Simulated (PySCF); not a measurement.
Property card for `CCC(=O)OC` (methyl propanoate)

Species: methyl propanoate, C4H8O2.
Bonds: C1–C2, C2–C3, C3–O4 (double), C3–O5, O5–C6. Hydrogens: H7, H8, H9 on C1; H10, H11 on C2; H12, H13, H14 on C6.

Among its groups: ester.

GFN2-xTB geometry:

| Item | Value |
| --- | --- |
| Point group of the GFN2-xTB geometry | Cs |
| Rotational constants A, B, C of the GFN2-xTB geometry | 9.591, 2.163, 1.825 GHz |

From PBE0/pcSseg-1 ground state and GIAO shieldings, non-relativistic (PySCF):

| Item | Value |
| --- | --- |
| Dipole moment | 1.75 D |
| HOMO energy | -7.97 eV |
| LUMO energy | 0.48 eV |
| HOMO–LUMO gap | 8.45 eV |
| Lowest Hirshfeld atomic charge | -0.25 e on O4 |
| Highest Hirshfeld atomic charge | +0.22 e on C3 |
| 13C chemical shifts (computed TMS as zero) by class | 181.2 (C3), 53.6 (C6), 30.3 (C2), 10.6 (C1) ppm |
| 1H chemical shifts (computed TMS as zero) by class | 3.85 (H12/H13/H14), 2.34 (H10/H11), 1.12 (H7/H8/H9) ppm |
| Isotropic shieldings of nuclei other than C and H, by class | -102 (O4), 149 (O5) ppm |
| Mayer bond orders between heavy atoms | C1–C2 1.06, C2–C3 0.96, C3–O4 1.96, C3–O5 1.09, O5–C6 0.87 |

Monoisotopic mass (most abundant isotopes): 88.0524 u.

The rotational constants make it an asymmetric top with κ = (2B − A − C)/(A − C) = -0.91, nearer the prolate limit (−1). A dipole of 1.75 D is allowed in Cs, and pure rotational transitions are dipole-allowed. With B = h/(8π²I), that is 505.379 GHz u Å² over I, the principal moments of inertia are 52.7, 233.7 and 276.9 u Å² (most abundant isotopes); the inertial defect Ic − Ia − Ib is -9.5 u Å² (zero for a rigid planar frame, negative otherwise). The dipole equals about 5.9 × 10⁻³⁰ C·m (1 D = 3.33564 × 10⁻³⁰ C·m).

One conformer (not necessarily the lowest) at the GFN2-xTB geometry, without solvent or vibrations. NMR classes are plain means over equivalent atoms (diastereotopic ones count apart unless rotation or inversion swaps them), as if these changed places fast; in this geometry the members of some classes differ.

Conformer computed: `[CH3:1][CH2:2][C:3](=[O:4])[O:5][CH3:6]`: C1–C2–C3–O4 0°, C2–C3–O5–C6 180°.

Run time: the PBE0/pcSseg-1 NMR shielding run behind this (14 atoms in its input) needed 11 s of wall time on one thread (processor not recorded).
